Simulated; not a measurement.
Chalcopyrite CuGaS₂, treated with r²SCANh (PAW).

The input as run:

Input:
```yaml
crystal:
  lattice:
    - [-2.6756, 2.6756, 5.239]
    - [2.6756, -2.6756, 5.239]
    - [2.6756, 2.6756, -5.239]
  atoms:
    - { symbol: Ga, position: [0.5, 0.5, 0.0] }
    - { symbol: Ga, position: [0.25, 0.75, 0.5] }
    - { symbol: Cu, position: [0.0, 0.0, 0.0] }
    - { symbol: Cu, position: [0.75, 0.25, 0.5] }
    - { symbol: S, position: [0.875, 0.8786725762, 0.5036725762] }
    - { symbol: S, position: [0.1213274238, 0.625, -0.0036725762] }
    - { symbol: S, position: [0.375, 0.3713274238, 0.4963274238] }
    - { symbol: S, position: [0.6286725762, 0.125, 1.0036725762] }
basis:
  ecutwfc: 520
  ecutrho_ratio: 4
  xc_grid: 3
kpoints:
  mp_grid: { grid: [6, 6, 6] }
hamiltonian:
  xc: r2scanh
  dispersion: none
  pseudopotentials: { kind: paw }
scf:
  occupations: { method: fermi_dirac, width: 0.01 }
  convergence: { dr2_threshold: 0.0000000008 }
output:
  forces: true
  stress: true
  eigenvalues: true
```

The run printed, among other lines:

```
WARN output.stress: scf.exx.energy_threshold = 1e-6 eV is looser than the 8e-8 eV advised for a stress under a hybrid functional (1e-8 eV for each atom of the …
Crystal: 8 atoms, lattice volume = 150.021 Å³
Basis set: ecut = 520 eV, 3991 PW (Γ), exchange–correlation on 150×150×150 points (27 copies of the dense FFT grid, shifted against one another)
Bands: 53, of which v1, the nominal top of the filled ones, is band 44 counted from 1 (43 counted from 0)
Symmetry: 8 space group operations
Space group: I-42d (ITA 122), of the structure as read, at distance tolerance 5.3e-5 Å
k-points: 30 of 216 (time reversal used)
Functional: x = r2scan, c = r2scan; τ floored in thin density (d = 2e-4 eV/Å³), warm-up for x = 0.9 r2scan + 0.1 exact, c = r2scan; τ floored in thin density (d = 2e-4 eV/Å³)
SCF iter   1: F=—  HF=-24471.994161 eV  |F-HF|=—  |Δ(HF+E_count)|=         —  Δρ=2.26e-2  dr2=4.80e-1  dr2_τ=2.58e-2
SCF iter   2: F=—  HF=-24472.233290 eV  |F-HF|=—  |Δ(HF+E_count)|=   2.39e-1  Δρ=3.69e-2  dr2=1.53e0  dr2_τ=6.16e-3
  ...
Crystal: 8 atoms, lattice volume = 150.021 Å³
Initial density: handed on by an earlier stage of this run
Functional: x = 0.9 r2scan + 0.1 exact, c = r2scan; τ floored in thin density (d = 2e-4 eV/Å³)
Crystal: 8 atoms, lattice volume = 150.021 Å³
SCF iter   2: F=—  HF=-24469.078026 eV  |F-HF|=—  |Δ(HF+E_count)|=   1.02e-7  Δρ=9.05e-6  dr2=8.39e-8  dr2_τ=9.33e-10
SCF iter   3: F=—  HF=-24469.078026 eV  |F-HF|=—  |Δ(HF+E_count)|=   1.24e-8  Δρ=1.74e-6  dr2=2.30e-9  dr2_τ=1.95e-10
SCF 3 converged in 4 iterations: F = -24469.078026 eV  dr2 = 3.33e-10
Free energy (F): -24469.078026 eV
Internal energy: -24469.078026 eV  (E = F + TS)
E sigma→0 (E₀):  -24469.078026 eV
Fermi energy:    8.519168 eV
--- Forces (eV/Å), atoms counted from 1 ---
  atom   1  Ga    -0.00000000     0.00000000     0.00000000
  atom   2  Ga    -0.00000000     0.00000000    -0.00000000
  atom   3  Cu    -0.00000000    -0.00000000    -0.00000000
  atom   4  Cu    -0.00000000    -0.00000000    -0.00000000
  atom   5  S     -0.41596432     0.00000000     0.00000000
  atom   6  S     -0.00000000     0.41596432     0.00000000
  atom   7  S      0.41596432     0.00000000    -0.00000000
  atom   8  S     -0.00000000    -0.41596432    -0.00000000
--- Stress (GPa, compression-positive) ---
       -1.311252      -0.000000      -0.000000
       -0.000000      -1.311252       0.000000
       -0.000000       0.000000      -0.695749
  P = ⅓ Tr σ = -1.1061 GPa (-11.061 kbar)
```

The PAW data were made under PBE.

Note: cell and atoms aren't relaxed at this level (largest force component 0.42 eV/Å, pressure -1.1 GPa).
